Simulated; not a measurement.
A calculation on Ga2O3 (C2/m, No. 12) returned equilibrium volume per atom 10.97 Å³/atom, formation enthalpy -1.822 eV/atom.

**Question.** Which level of theory produced these numbers?
(A) r²SCAN
(B) r²SCAN+rVV10
(C) PBE
(D) PBE-D3(BJ)

**Answer.** C, PBE

The others give: r²SCAN+rVV10 10.42 Å³/atom, -2.147 eV/atom; PBE-D3(BJ) 10.76 Å³/atom, -1.896 eV/atom; r²SCAN 10.50 Å³/atom, -2.087 eV/atom.

Unless a cell is named, each level is at its own relaxed cell (PBE 10.97, PBE-D3(BJ) 10.76, r²SCAN 10.50, r²SCAN+rVV10 10.42 Å³/atom).

Caveats: the relaxation could not lower the start's symmetry, so the cell can be a saddle point above a distorted one (r²SCAN+rVV10, PBE-D3(BJ), r²SCAN, PBE). The program's density-functional and Hartree–Fock values are scalar-relativistic unless marked +SOC, with PAW data made under PBE.
